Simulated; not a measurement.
**A small benchmark: atomisation enthalpy at 298 K**

10 molecules, all hydrocarbons; the atomisation enthalpy at 298 K in kJ/mol, computed less measured. Shapes, held fixed at every level: PBE0-D4/def2-TZVP. Flexible molecules stand in one conformer, not always the lowest. Thermal terms are harmonic and unscaled (PBE0-D4/def2-TZVP); the spin-orbit lowering of the free atoms is taken from their spectra. Programs: an electronic-structure code. Measured values: Active Thermochemical Tables, CRC Handbook of Chemistry and Physics.

Levels: A = HF/def2-SVP; B = SPW92/def2-TZVPP; C = CCSD(T)/CBS estimate.

```csv
molecule,from tabulated heats,A,B,C
C2H2 (acetylene),1641,-454,+226,-8
CH3 (methyl radical),1224,-265,+130,-1
C2H4 (SMILES C=C),2253,-548,+285,-5
C3H3 (cyclopropenyl radical),2318,-628,+403,-11
C2H6 (SMILES CC),2826,-650,+338,-2
C3H6 (SMILES C=CC),3438,-826,+456,-7
C4H8 (SMILES C1CCC1),4584,-1112,+643,-9
C4H10 (SMILES CC(C)C),5183,-1216,+666,-8
C6H10 (SMILES CC1CC=CC1),6467,-1564,+936,-10
C6H10 (3-methylcyclopentene),6474,-1573,+927,-18
```

**Question.** Sum up the errors.

**Answer.** 
| level | kind | mean error | mean absolute error | worst case |
| --- | --- | --- | --- | --- |
| HF/def2-SVP | Hartree–Fock | -883.6 | 883.6 | C6H10 (3-methylcyclopentene) |
| SPW92/def2-TZVPP | LDA | +501.0 | 501.0 | C6H10 (SMILES CC1CC=CC1) |
| CCSD(T)/CBS estimate | coupled cluster or CI | -7.9 | 7.9 | C6H10 (3-methylcyclopentene) |

On this set CCSD(T)/CBS estimate has the smallest mean absolute error and HF/def2-SVP the largest. HF/def2-SVP is too low in 10 of 10; SPW92/def2-TZVPP is too high in 10 of 10; CCSD(T)/CBS estimate is too low in 10 of 10. The tabulated value of C6H10 (SMILES CC1CC=CC1) is in doubt (older tables, estimates, or at odds with other calculations) and kept here. Over the 9 molecules whose values aren't doubted the mean absolute errors are A 808.0; B 452.7; C 7.7. For HF/def2-SVP and SPW92/def2-TZVPP the error grows with the size of the molecule. Hartree–Fock lacks correlation and underbinds. Open shells run unrestricted. The CBS estimate extrapolates MP2 from def2-TZVPP and def2-QZVPP and adds CCSD(T) − MP2 in the triple-zeta set, cores frozen. The set is small.

Run times: 30 of the runs behind this (inputs of 4 to 16 atoms) took 0.2 s to 1.8 min of wall time each (median 1.5 s), on 2 to 4 threads of various AMD EPYC, Arm Neoverse and Intel Xeon processors (where recorded), plus one NVIDIA H100 GPU for 6 of the runs. For example: CCSD(T)/def2-SVP single point (10 runs), 0.25 to 4.3 s each on 2 to 4 threads, plus one NVIDIA H100 GPU for 2 of the runs; PBE0-D4/def2-TZVP vibrational analysis (10 runs), 3.1 s to 1.8 min each on 2 to 4 threads, plus one NVIDIA H100 GPU for 2 of the runs. The times give a sense of scale, and aren't a controlled comparison. Some hosts and some GPUs were shared, and the program was a development build.
